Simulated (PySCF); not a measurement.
**One shape, several levels: C3H5N (propanenitrile)**

Wanted: a comparison of 6 runs (BLYP/def2-SVPD, M06-2X/def2-SVPD, M06-L/def2-SVPD, PBE0/def2-SVPD, r2SCAN/def2-SVPD, CCSD(T)/def2-SVPD) of C3H5N (propanenitrile). Input form: a Python script.

Program for the calculation: PySCF 2.14.0.

## (1) The structure to begin with

The species is C3H5N (9 atoms), meant as a singlet with charge 0. As SMILES, `CCC#N`. Geometry: relaxed at PBE0-D4/def2-TZVP.

Bond lengths: C1–C2 1.526 Å, C2–C3 1.455 Å, C3–N4 1.150 Å, C1–H5 1.091 Å, C1–H6 1.091 Å, C1–H7 1.091 Å, C2–H8 1.094 Å, C2–H9 1.094 Å. Some angles: C1–C2–C3 112.4°, C2–C3–N4 179.0°, C1–C2–H8 110.8°, C1–C2–H9 110.8°, C3–C2–H8 108.0°, C3–C2–H9 108.0°, C2–C1–H5 110.9°, C2–C1–H6 109.9°, C2–C1–H7 110.9°, H8–C2–H9 106.7°.

## (2) A single-point energy at BLYP/def2-SVPD (run 1)

Contents of run.py:

```python
from pyscf import gto, dft

system = gto.M(
    atom='''
C     -0.768230     1.564618    -0.828021
C     -0.221344    -0.601727     0.994431
C      1.853349    -2.191194     0.141994
N      3.496825    -3.425544    -0.561230
H     -1.281008     0.848071    -2.690970
H     -2.331639     2.702554    -0.113818
H      0.880764     2.782244    -1.040521
H     -1.888252    -1.801003     1.228398
H      0.259497     0.121944     2.869719
''',
    max_memory=1860,
    basis='def2-svpd',
    verbose=3,
    unit='bohr',
)

myscf = dft.RKS(system)
myscf.xc = 'blyp'
myscf.grids.level = 5
myscf.conv_tol = 1e-10
myscf.kernel()
if not myscf.converged:
    myscf = myscf.newton().run(myscf.mo_coeff, myscf.mo_occ)

e_final = myscf.e_tot
print('Final energy', e_final)
```

Command:

```bash
OMP_NUM_THREADS=1 python run.py
```

Log:

```text
converged SCF energy = -171.872035402762
Final energy -171.87203540276232
```

Wall time 24 s (1 thread of Arm Neoverse V2, shared host); peak memory 0.66 GiB.

## (3) A single-point energy at M06-2X/def2-SVPD (run 2)

Contents of input.py:

```python
from pyscf import gto, dft

mol = gto.M(
    atom=[
    ('C', (-0.406530, 0.827960, -0.438170)),
    ('C', (-0.117130, -0.318420, 0.526230)),
    ('C', (0.980750, -1.159530, 0.075140)),
    ('N', (1.850440, -1.812720, -0.296990)),
    ('H', (-0.677880, 0.448780, -1.424000)),
    ('H', (-1.233850, 1.430130, -0.060230)),
    ('H', (0.466080, 1.472300, -0.550620)),
    ('H', (-0.999220, -0.953050, 0.650040)),
    ('H', (0.137320, 0.064530, 1.518590)),
],
    max_memory=1860,
    basis='def2-svpd',
    verbose=3,
)

myscf = dft.RKS(mol, xc='m06-2x')
myscf.grids.level = 5
myscf.conv_tol = 1e-10
myscf.kernel()
if not myscf.converged:
    myscf = myscf.newton().run(myscf.mo_coeff, myscf.mo_occ)

e_tot = myscf.e_tot
print('E(%s) = %.9f' % ('M06-2X', e_tot))
```

Command:

```bash
OMP_NUM_THREADS=1 python input.py
```

Log:

```text
converged SCF energy = -171.861024365547
E(M06-2X) = -171.861024366
```

It took 53 s on 1 thread of Arm Neoverse V2, shared host; peak memory 0.72 GiB.

Runs 3 to 5 aren't shown in full; the table further down has their settings and results.

## (4) A single-point energy at CCSD(T)/def2-SVPD (run 6)

Contents of job.py:

```python
from pyscf import gto, scf, cc

system = gto.M(
    atom='''
C       -0.406530       0.827960      -0.438170
C       -0.117130      -0.318420       0.526230
C        0.980750      -1.159530       0.075140
N        1.850440      -1.812720      -0.296990
H       -0.677880       0.448780      -1.424000
H       -1.233850       1.430130      -0.060230
H        0.466080       1.472300      -0.550620
H       -0.999220      -0.953050       0.650040
H        0.137320       0.064530       1.518590
''',
    verbose=3,
    max_memory=1860,
    basis='def2-svpd',
    charge=0,
    spin=0,
)

mf = scf.RHF(system)
mf.conv_tol = 1e-10
mf.kernel()
if not mf.converged:
    mf = mf.newton().run(mf.mo_coeff, mf.mo_occ)

mycc = cc.CCSD(mf, frozen=4)
mycc.kernel()
e_t = mycc.ccsd_t()
e_tot = mycc.e_tot + e_t
print('E = %.10f Eh' % e_tot)
```

Command:

```bash
OMP_NUM_THREADS=1 python job.py
```

Log:

```text
converged SCF energy = -170.838189055953
E(CCSD) = -171.4588587595677  E_corr = -0.620669703614782
CCSD(T) correction = -0.0241610167049943
E = -171.4830197763 Eh
```

Run time: 1.9 min. Hardware: 1 thread of Arm Neoverse V2, shared host; peak memory 1.8 GiB.

## (5) Overview of the runs

```tsv
run	level	integration grid	frozen core orbitals	energy (Eh)	dipole moment (D) of the reference	HOMO energy (eV)	LUMO energy (eV)	wall time
1	BLYP/def2-SVPD	5	–	-171.872035	4.04	-7.89	-0.54	24 s
2	M06-2X/def2-SVPD	5	–	-171.861024	4.09	-10.72	0.64	53 s
3	M06-L/def2-SVPD	5	–	-171.921019	4.17	-8.25	0.00	56 s
4	PBE0/def2-SVPD	5	–	-171.736639	4.12	-9.38	0.26	23 s
5	r2SCAN/def2-SVPD	5	–	-171.834676	4.16	-8.29	-0.06	57 s
6	CCSD(T)/def2-SVPD	–	4	-171.483020	4.31	-12.55	2.34	1.9 min
```

## (6) What came out

```
                                          quantity          value
                               run 6: total energy  -171.48302 Eh
       run 6: dipole moment (Hartree–Fock density)         4.31 D
        run 6: HOMO energy (Hartree–Fock orbitals)      -12.55 eV
        run 6: LUMO energy (Hartree–Fock orbitals)        2.34 eV
      run 6: HOMO–LUMO gap (Hartree–Fock orbitals)       14.89 eV
run 6: correlation energy (4 core orbitals frozen)     -644.8 mEh
                             run 6: (T) correction     -24.16 mEh
                              run 6: T1 diagnostic          0.011
```

In words: Over runs 1, 2, 3, 4, 5 the dipole moment (its size) runs from 4.04 D (BLYP/def2-SVPD) to 4.17 D (M06-L/def2-SVPD). Over runs 1, 2, 3, 4, 5 the HOMO–LUMO gap runs from 7.34 eV (BLYP/def2-SVPD) to 11.37 eV (M06-2X/def2-SVPD). Totals of different functionals can't be ranked against each other. All runs together took 5.4 min, the longest 1.9 min.
